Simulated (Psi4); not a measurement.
# C4H6O2 (2,3-butanedione): HF/def2-SVP

Aim: the vertical singlet–triplet gap of C4H6O2 (2,3-butanedione) at HF/def2-SVP, from 2 runs. 

Program for the calculation: Psi4 1.11.

## 1. The structure to begin with

C4H6O2: 12 atoms, total charge 0, spin state singlet. SMILES: `CC(=O)C(C)=O`. The coordinates come from a PBE0-D4/def2-TZVP relaxation. This is one conformer, not always the lowest.

Bond lengths: C1–C2 1.494 Å, C2–O3 1.205 Å, C2–C4 1.543 Å, C4–C5 1.494 Å, C4–O6 1.205 Å, C1–H7 1.088 Å, C1–H8 1.093 Å, C1–H9 1.093 Å, C5–H10 1.093 Å, C5–H11 1.088 Å, C5–H12 1.093 Å. Some angles: C1–C2–O3 124.4°, C1–C2–C4 116.3°, O3–C2–C4 119.3°, C2–C4–C5 116.3°, C2–C4–O6 119.3°, C5–C4–O6 124.4°, C2–C1–H7 109.8°, C2–C1–H8 109.9°, C2–C1–H9 109.9°, C4–C5–H10 109.9°.

## 2. Energy and gradient at HF/def2-SVP

File calc.inp:

```
memory 1600 mb

molecule {
  C
  C 1 1.493556
  O 2 1.204646 1 124.44086
  C 2 1.543365 3 119.29692 1 179.98719
  C 4 1.493562 2 116.2622 3 0.06074
  O 4 1.204636 5 124.44068 2 179.99732
  H 1 1.087828 2 109.8104 3 -0.04548
  H 1 1.092756 7 110.64721 2 121.47155
  H 1 1.092766 7 110.6438 8 117.07442
  H 5 1.092746 4 109.88652 6 121.97429
  H 5 1.087838 10 110.64911 4 121.42994
  H 5 1.092777 11 110.64241 10 -117.07435
  symmetry c1
}

set {
  puream        true
  e_convergence 1e-09
  d_convergence 1e-08
  scf_type      pk
}

e_tot, wfn = gradient("hf/def2-SVP", return_wfn=True)
oeprop(wfn, "LOWDIN_CHARGES", "MULLIKEN_CHARGES", "DIPOLE")
```

Started as:

```
$ psi4 -i calc.inp -o calc.out -n 1
```

calc.out, shortened:

```text
[...]
  Running in c1 symmetry.
[...]
  Nuclear repulsion =  227.181936979144922
[...]
  Multiplicity = 1
[...]
  Nalpha       = 23
  Nbeta        = 23
[...]
    Number of basis functions: 114
[...]
   @RHF iter   1:  -304.26469908642321   -8.61003e-01   5.32524e-03 DIIS/ADIIS
[...]
   @RHF iter  12:  -304.45633839153516   -1.47793e-12   5.09750e-09 DIIS
[...]
    Orbital Energies [Eh]
    ---------------------
    Doubly Occupied:
       1A    -20.575005     2A    -20.574999     3A    -11.350441
       4A    -11.349946     5A    -11.246306     6A    -11.246299
       7A     -1.415192     8A     -1.395857     9A     -1.028605
      10A     -1.015812    11A     -0.864524    12A     -0.721936
      13A     -0.700834    14A     -0.667992    15A     -0.636664
      16A     -0.618946    17A     -0.593581    18A     -0.588057
      19A     -0.553198    20A     -0.522420    21A     -0.510083
      22A     -0.508585    23A     -0.410428
[...]
  @RHF Final Energy:  -304.45633839153516
   => Energetics <=
    Nuclear Repulsion Energy =            227.1819369791449219
    One-Electron Energy =                -865.0851329387701298
    Two-Electron Energy =                 333.4468575680900813
    Total Energy =                       -304.4563383915351551
[...]
  -Total Gradient:
     Atom            X                  Y                   Z
    ------   -----------------  -----------------  -----------------
       1        0.000005260428    -0.001489434297     0.005449806430
       2        0.000008052586     0.023361888847    -0.020496357258
       3       -0.000008142843    -0.030365958518     0.019569177090
       4        0.000048170381    -0.023348640548     0.020482996468
       5       -0.000021393363     0.001484515867    -0.005449251484
       6       -0.000039442810     0.030352186867    -0.019558742979
       7        0.000002241185    -0.000819365851    -0.000127863423
       8        0.000661921598     0.001900490704    -0.000708134287
       9       -0.000667754331     0.001899332034    -0.000702810776
      10       -0.000657783936    -0.001900265318     0.000711412458
      11       -0.000002846707     0.000826366731     0.000129855971
      12        0.000671717811    -0.001901116518     0.000699911792
[...]
 Multipole Moments:
 ------------------------------------------------------------------------------------
     Multipole            Electronic (a.u.)      Nuclear  (a.u.)        Total (a.u.)
 ------------------------------------------------------------------------------------
 L = 1.  Multiply by 2.5417464519 to convert [e a0] to [Debye]
 Dipole X            :         -0.0030569            0.0041656            0.0011087
 Dipole Y            :          0.0000003            0.0000125            0.0000128
 Dipole Z            :         -0.0000209           -0.0000000           -0.0000209
 Magnitude           :                                                    0.0011089
[...]
  Mulliken Charges: (a.u.)
   Center  Symbol    Alpha    Beta     Spin     Total
       1     C     2.99941  2.99941  0.00000  0.00119
       2     C     2.93815  2.93815  0.00000  0.12370
       3     O     4.16494  4.16494  0.00000 -0.32987
       4     C     2.93815  2.93815  0.00000  0.12370
       5     C     2.99941  2.99941  0.00000  0.00118
       6     O     4.16493  4.16493  0.00000 -0.32986
       7     H     0.46702  0.46702  0.00000  0.06596
       8     H     0.46525  0.46525  0.00000  0.06949
       9     H     0.46523  0.46523  0.00000  0.06953
      10     H     0.46523  0.46523  0.00000  0.06954
      11     H     0.46702  0.46702  0.00000  0.06596
[...]
```

Wall time 7.5 s (1 thread of Intel Xeon 6975P-C (Granite Rapids), shared host); peak memory 0.51 GiB.

## 3. The triplet

File c4h6o2.in:

```
memory 1600 mb

molecule {
  0 3
  C
  C 1 R2
  O 2 R3 1 A3
  C 2 R4 3 A4 1 D4
  C 4 R5 2 A5 3 D5
  O 4 R6 5 A6 2 D6
  H 1 R7 2 A7 3 D7
  H 1 R8 7 A8 2 D8
  H 1 R9 7 A9 8 D9
  H 5 R10 4 A10 6 D10
  H 5 R11 10 A11 4 D11
  H 5 R12 11 A12 10 D12

  R2 = 1.493556
  R3 = 1.204646
  A3 = 124.44086
  R4 = 1.543365
  A4 = 119.29692
  D4 = 179.98719
  R5 = 1.493562
  A5 = 116.2622
  D5 = 0.06074
  R6 = 1.204636
  A6 = 124.44068
  D6 = 179.99732
  R7 = 1.087828
  A7 = 109.8104
  D7 = -0.04548
  R8 = 1.092756
  A8 = 110.64721
  D8 = 121.47155
  R9 = 1.092766
  A9 = 110.6438
  D9 = 117.07442
  R10 = 1.092746
  A10 = 109.88652
  D10 = 121.97429
  R11 = 1.087838
  A11 = 110.64911
  D11 = 121.42994
  R12 = 1.092777
  A12 = 110.64241
  D12 = -117.07435
  units angstrom
  symmetry c1
  no_reorient
  no_com
}

set {
  reference     uhf
  puream        true
  e_convergence 1e-09
  d_convergence 1e-08
  scf_type      pk
  maxiter       100
}

result, w = gradient("hf/def2-SVP", return_wfn=True)
oeprop(w, "WIBERG_LOWDIN_INDICES", "MULLIKEN_CHARGES", "LOWDIN_CHARGES", title="HF")
print_variables()
```

Started as:

```
$ psi4 c4h6o2.in c4h6o2.out -n 1
```

c4h6o2.out, shortened:

```text
[...]
  Running in c1 symmetry.
[...]
  Nuclear repulsion =  227.181936979144979
[...]
  Multiplicity = 3
[...]
  Nalpha       = 24
  Nbeta        = 22
[...]
    Number of basis functions: 114
[...]
   @UHF iter   1:  -304.17017619396756   -7.66480e-01   4.71164e-03 ADIIS/DIIS
[...]
   @UHF iter  25:  -304.33979881375922   -1.76215e-11   4.82059e-09 DIIS
[...]
   @S^2 Observed:                2.068284387E+00
[...]
  @UHF Final Energy:  -304.33979881375922
   => Energetics <=
    Nuclear Repulsion Energy =            227.1819369791449787
    One-Electron Energy =                -864.7744964483255217
    Two-Electron Energy =                 333.2527606554212980
    Total Energy =                       -304.3397988137592165
  UHF NO Occupations:
  HONO-2 :   22  A 1.9843586
  HONO-1 :   23  A 1.0000000
[...]
  -Total Gradient:
     Atom            X                  Y                   Z
    ------   -----------------  -----------------  -----------------
       1        0.000024478899    -0.007831393024     0.012568561802
       2        0.000016145990    -0.016973245812    -0.012243890940
       3       -0.000024661714     0.001436427953    -0.006237216397
       4        0.000034533381     0.016986869358     0.012231376450
       5       -0.000050036485     0.007825316332    -0.012568363688
       6       -0.000022917567    -0.001449652930     0.006246329200
       7        0.000000302768    -0.001235116338    -0.000004676787
       8       -0.000341259823     0.002882446385    -0.001171762986
       9        0.000333041577     0.002888321278    -0.001159375514
      10        0.000351952325    -0.002878594098     0.001176404026
      11        0.000000899830     0.001242134296     0.000006511009
      12       -0.000322479181    -0.002893513401     0.001156103824
[...]
```

Run time: 9.3 s. Hardware: 1 thread of Intel Xeon 6975P-C (Granite Rapids), shared host; peak memory 0.51 GiB.

## 4. Results

Level: HF/def2-SVP.

```
                                        quantity          value
                           singlet: total energy  -304.45634 Eh
                          singlet: dipole moment         0.00 D
                            singlet: HOMO energy      -11.17 eV
                            singlet: LUMO energy        1.97 eV
                          singlet: HOMO–LUMO gap       13.14 eV
               singlet: largest force on an atom     1.858 eV/Å
                           triplet: total energy  -304.33980 Eh
                          triplet: dipole moment         0.00 D
     triplet: HOMO energy (highest over α and β)       -7.63 eV
      triplet: LUMO energy (lowest over α and β)       -0.83 eV
                                   triplet: ⟨S²⟩          2.068
               triplet: largest force on an atom     1.076 eV/Å
vertical energy of the triplet above the singlet       3.171 eV
```

**Reading.** At this shape the triplet lies 3.17 eV (73 kcal/mol) above the singlet. The largest force (singlet) is 1.86 eV/Å: the shape isn't a stationary point for this species at this level. Mulliken charges (triplet) run from -0.25 on O3 to +0.07 on H9.
